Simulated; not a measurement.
Input file for the program: R-B3LYP/def2-TZVPPD on H2O (SMILES O). Files ending in .json are basis or fitting sets from the Basis Set Exchange.

Input:
```yaml
crystal:
  periodic: [false, false, false]
  atoms:
    - {symbol: O, position_ang: [-0.01867044, 0.10951653, 4.34010652]}
    - {symbol: H, position_ang: [0.75050693, 0.51458459, 4.75543896]}
    - {symbol: H, position_ang: [-0.78630021, 0.50547063, 4.76685954]}
basis:
  gaussian:
    orbitals: def2-TZVPPD.json
hamiltonian:
  xc: {name: B3LYP}
scf: {lower_state_search: off}
```

Program output:

```
WARN dft: RAYON_NUM_THREADS=1 ignored (pool sized by the plan → 1); use --threads N
Functional definition: B3LYP
these checks for a lower state are left out or cut short: stability, starts, cluster_reference, orbital_swaps, neighbouring_geometries, increment
integrals: 0.01 GiB planned
302 factors; their error is unknown
mean field: 0.12 GiB planned
mean field evaluation 1: about -2076.1317 eV, gradient 5.5e1 eV
mean field evaluation 2: about -2063.9773 eV, gradient 9.7e1 eV
mean field evaluation 4: about -2080.8338 eV, gradient 4.0e-1 eV
mean field evaluation 8: about -2080.8390 eV, gradient 1.6e-3 eV
mean field -2080.83897772 eV, -76.4694219877 hartree, gradient 1.5e-6 eV, S^2 0.000000; 0 other end points of the search recorded, 0 dependent functions left out
reference -2080.83916622 eV, -76.4694289152 hartree; 5, 5 occupied and 69, 69 virtual orbitals, 302 factors
Total energy: -2080.83916622 eV, -76.4694289152 hartree
Checks for a lower state left out: stability, starts, cluster_reference, orbital_swaps, neighbouring_geometries, increment
```

Self-consistency was reached.

Cost: roughly 0.4 core-seconds.
